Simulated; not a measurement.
Related cells compared by their volume per atom.

Cell A: ScAlN2 (P1), 32 atoms in the cell; this is a structure built by hand that this text hasn't matched to a measured one, k-point mesh 6×6×3 on the run's own vectors.
```
CELL_PARAMETERS angstrom
      6.77327     0.03126     0.00220
     -3.35941     5.87498    -0.00690
      0.00334    -0.01048     9.87969
ATOMIC_POSITIONS crystal
  Al 0.17454 0.33376 0.24568
  Sc 0.83938 0.16689 0.48330
  N  0.18180 0.32462 0.43733
  N  0.84462 0.18814 0.20832
  Al 0.16780 0.33167 0.74841
  Sc 0.84306 0.18047 0.99348
  N  0.18913 0.34353 0.94117
  N  0.85177 0.17398 0.70539
  Al 0.65823 0.33103 0.24972
  Al 0.32621 0.16089 0.49645
  N  0.64200 0.32142 0.44784
  N  0.34824 0.19241 0.18715
  Sc 0.66152 0.33449 0.73561
  Al 0.34247 0.18263 0.99612
  N  0.65828 0.34404 0.94652
  N  0.30735 0.15104 0.69303
  Sc 0.65960 0.82613 0.22856
  Sc 0.32798 0.66448 0.49219
  N  0.66213 0.83011 0.44406
  N  0.31667 0.63962 0.18876
  Sc 0.66649 0.83072 0.74954
  Al 0.33044 0.65660 0.99468
  N  0.66098 0.82034 0.96750
  N  0.31327 0.65847 0.70703
  Sc 0.16995 0.83869 0.22538
  Sc 0.84125 0.67104 0.48527
  N  0.18059 0.85581 0.43529
  N  0.82266 0.64024 0.19612
  Al 0.16338 0.83465 0.75523
  Al 0.82644 0.65625 0.00057
  N  0.16642 0.83647 0.95575
  N  0.85535 0.67937 0.69854
```

Cell B: ScAlN2 (Pm), 32 atoms in the cell; this is a structure built by hand that this text hasn't matched to a measured one, k-point mesh 8×4×4 on the run's own vectors.
```
CELL_PARAMETERS angstrom
      0.00000    -4.37821     0.00000
     -8.63534     0.00000    -0.00139
     -0.00131     0.00000    -8.54871
ATOMIC_POSITIONS crystal
  Sc 0.00000 0.00359 0.00155
  N  0.00000 0.74854 0.01163
  Al 0.50000 0.00368 0.74619
  N  0.50000 0.75721 0.73715
  Sc 0.50000 0.74900 0.00570
  N  0.50000 0.01059 0.99260
  Sc 0.00000 0.75036 0.74209
  N  0.00000 0.00021 0.74882
  Sc 0.00000 0.00110 0.49846
  N  0.00000 0.73851 0.48729
  Sc 0.50000 0.00372 0.25458
  N  0.50000 0.73940 0.26219
  Al 0.50000 0.73981 0.49511
  N  0.50000 0.00757 0.50768
  Al 0.00000 0.74203 0.25526
  N  0.00000 0.99915 0.25211
  Sc 0.00000 0.49680 0.00903
  N  0.00000 0.25123 0.01419
  Sc 0.50000 0.49612 0.74326
  N  0.50000 0.24261 0.74674
  Al 0.50000 0.25166 0.00775
  N  0.50000 0.49061 0.00950
  Sc 0.00000 0.24873 0.74661
  N  0.00000 0.49891 0.74052
  Al 0.00000 0.49812 0.49283
  N  0.00000 0.26127 0.48707
  Al 0.50000 0.49774 0.25561
  N  0.50000 0.26104 0.25196
  Al 0.50000 0.25519 0.49322
  N  0.50000 0.49682 0.48931
  Al 0.00000 0.25882 0.25303
  N  0.00000 0.49986 0.26096
```

Computed with an electronic-structure code (plane waves, PAW), its PAW set soft_1. Each column's cells are at rest at that level. The structures are the rest points that the relaxations reached, not proven lowest. Larger cells are relaxed from a start prepared with the learned potential CHGNet, on a coarser mesh till forces fall under 0.03 eV/Å, which some starts already meet. The meshes named are those of the closing points.

Values (Å³):

```json
[
 {"cell": "A", "PBE": "12.32", "r2SCAN (own geometry)": "12.03"},
 {"cell": "B", "PBE": "10.10", "r2SCAN (own geometry)": "9.95"}
]
```

With PBE the value of A exceeds that of B by 2.22 Å³. With r2SCAN (own geometry) the value of A exceeds that of B by 2.08 Å³.

The program is a first-principles code.
